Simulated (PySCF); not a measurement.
Gas-phase reaction: 3 CHF₃ + C₃H₈ → 3 CH₃CF₃ + H₂

Energies from PySCF, thermal terms from the rigid-rotor harmonic-oscillator model, ideal gas at 1 bar. † marks an energy on the PBE0/def2-TZVP geometry and frequencies; other levels use their own. CCSD(T) freezes the core. 6-31G* has spherical d functions here. All species are closed-shell singlets. B3LYP is the form with VWN-RPA correlation. CCSD(T) isn't extrapolated to the basis-set limit.

HF/6-31G* gives ΔH°(298 K) = -59 kJ.

Task: What do CCSD(T)/def2-SVP†, PBE/def2-TZVP†, B3LYP/6-31G* give?

Result: CCSD(T)/def2-SVP†: -64 kJ; PBE/def2-TZVP†: -56 kJ; B3LYP/6-31G*: -77 kJ. For scale, ΔH°(298 K) is -59 kJ at this level, -71 kJ at ωB97M-V/def2-TZVP†, and runs from -81 to -44 kJ over the 20 levels computed († marks an energy on the PBE0/def2-TZVP geometry).
